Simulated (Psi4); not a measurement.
Pair of molecules, SMILES N with SMILES N (the first has 4 atoms); geometry from B3LYP-D3(BJ)/def2-TZVP, rigid monomers moved along the line of their centres of mass till H2···N5 is 2.57 Å.
(charge 0, multiplicity 1):
```tsv
atom	x (Å)	y (Å)	z (Å)
N	-0.2029	-0.0362	0.2507
H	0.0198	0.1317	1.2308
H	0.6132	-0.4550	-0.1813
H	-0.3397	0.8660	-0.1911
N	-0.0756	0.0807	3.8015
H	-0.8982	-0.5095	3.7446
H	0.6240	-0.4208	4.3365
H	-0.3287	0.9078	4.3298
```

Method: Psi4 with SAPT0/jun-cc-pV(D+d)Z.

Question: Give the four SAPT terms and the total, and say what mostly holds the pair together.

Answer: electrostatics -3.41, exchange 1.90, induction -0.58, dispersion -0.65, total -2.74 kcal/mol; the largest attraction is electrostatics.
